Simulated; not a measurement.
Input:

```yaml
crystal:
  periodic: [false, false, false]
  atoms:
    - { symbol: Si, position_ang: [0.074831, 0.502771, -0.365388] }
    - { symbol: H, position_ang: [0.613471, -0.418969, 2.081677] }
    - { symbol: Cl, position_ang: [1.886113, -0.382218, -0.73804] }
    - { symbol: H, position_ang: [-0.417056, 1.10133, -1.630445] }
    - { symbol: H, position_ang: [-0.870597, -0.495357, 0.181996] }
    - { symbol: F, position_ang: [0.273783, 1.713044, 0.671766] }
    - { symbol: H, position_ang: [0.601855, 0.285599, 2.215735] }
basis:
  gaussian: { orbitals: def2-SVP }
hamiltonian:
  xc: pbe0
  dispersion: d4
relax:
  f_tol: 0.03
  max_steps: 50
```

Run as:

```bash
$ dft run input.yaml --threads 1 --pin off --max-ram 2048MiB --backend cpu --events-out ev --progress --plain --runs-dir out
```

Hardware: 1 thread of Arm Neoverse V1, with other jobs on the host.

Problem. Roughly how long does this run take, and how much memory?

Solution. 41 s, with a peak of 0.14 GiB, for 19 ionic steps.
